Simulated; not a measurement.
Input file:

```yaml
crystal:
  periodic: [false, false, false]
  atoms:
    - {symbol: N, position_ang: [-0.071186, -0.000956, 0.000005]}
    - {symbol: H, position_ang: [2.155613, 0.028955, -0.000147]}
    - {symbol: H, position_ang: [-0.595108, 0.878990, -0.002757]}
    - {symbol: H, position_ang: [-0.571284, -0.894657, 0.002837]}
basis:
  gaussian: {orbitals: 6-31G}
total_charge: 1
magnetization: {spin_polarized: false, initial_magnetization: 1}
hamiltonian: {xc: {name: PBE}, pseudopotentials: {relativity: none}}
correlation: {method: bccd, electrons: outside_noble_gas, diis_vectors: 1}
output: {forces: true}
```

```sh
$ dft run in.yaml --threads 1 --pin off --events-out ev --progress --plain --max-ram 2393MiB
```

Problem. Roughly how long does this take on 1 thread of Arm Neoverse V1, shared host, and how much host memory?

Solution. 1.7 s wall and 0.13 GiB.

```
228 factors; integrals over basis functions are off by at most 3.0e-4 eV
mean field evaluation 1: about -1507.3113 eV, gradient 7.2e1 eV
mean field evaluation 2: about -1507.2955 eV, gradient 7.2e1 eV
mean field evaluation 4: about -1518.2438 eV, gradient 2.7e1 eV
mean field evaluation 8: about -1521.6792 eV, gradient 7.0e0 eV
mean field evaluation 16: about -1521.8890 eV, gradient 8.0e-3 eV
mean field evaluation 32: about -1486.0092 eV, gradient 2.2e1 eV
mean field evaluation 64: about -1515.8286 eV, gradient 4.0e0 eV
mean field -1521.88902154 eV, -55.9283899680 hartree, gradient 3.4e-7 eV, S^2 0.750000; 4 other end points of the search recorded, 0 dependent functions left out
unrestricted determinant -1515.59219490 eV, -55.6969858572 hartree, S^2 1.5632
1 core orbitals not correlated: weight in the atoms' cores, before any rotation towards them, 1.000 or more for the frozen orbitals, at most 0.000 for the correlated occupied ones
reference -1513.82444624 eV, -55.6320222924 hartree; 4, 3 occupied and 10, 11 virtual orbitals, 228 factors
second order -3.39781137 eV of doubles, -0.32639073 eV of singles
cycle   1  -3.61722506 eV  change   -8.1e-2 eV  update   1.1e-1
cycle   2  -3.87489332 eV  change   -2.6e-1 eV  update   6.4e-2
cycle   3  -3.96849933 eV  change   -9.4e-2 eV  update   4.8e-2
...
cycle   1  -4.25729429 eV  update   1.5e-6
cycle   2  -4.25729285 eV  change    1.4e-6 eV  update   1.3e-6
cycle   3  -4.25729305 eV  change   -2.0e-7 eV  update   1.2e-6
cycle   4  -4.25729180 eV  change    1.2e-6 eV  update   1.2e-6
cycle   5  -4.25729205 eV  change   -2.5e-7 eV  update   1.1e-6
cycle   6  -4.25729054 eV  change    1.5e-6 eV  update   9.0e-7
cycle   7  -4.25729105 eV  change   -5.1e-7 eV  update   8.8e-7
cycle   8  -4.25729059 eV  change    4.6e-7 eV  update   8.0e-7
cycle   9  -4.25729063 eV  change   -4.1e-8 eV  update   7.8e-7
cycle  10  -4.25728935 eV  change    1.3e-6 eV  update   6.5e-7
WARN: these amplitudes may be one of several solutions (largest doubles amplitude 0.25, level shift 1.18 eV)
the calculation of the forces begins
Total energy: -1518.08173559 eV, -55.7884747903 hartree
Atom 0 at    -0.071186    -0.000956     0.000005 Å, force     1.498952     0.020134    -0.000102 eV/Å
Atom 1 at     2.155613     0.028955    -0.000147 Å, force    -2.408656    -0.032354     0.000164 eV/Å
Atom 2 at    -0.595108     0.878990    -0.002757 Å, force     0.445542     0.699213    -0.002217 eV/Å
Atom 3 at    -0.571284    -0.894657     0.002837 Å, force     0.464162    -0.686993     0.002155 eV/Å
Dipole moment:     0.148747     0.001998    -0.000010 e Å
```

Forces (eV/Å):
```
N    1.499  0.020  0.000
H   -2.409 -0.032  0.000
H    0.446  0.699 -0.002
H    0.464 -0.687  0.002
```
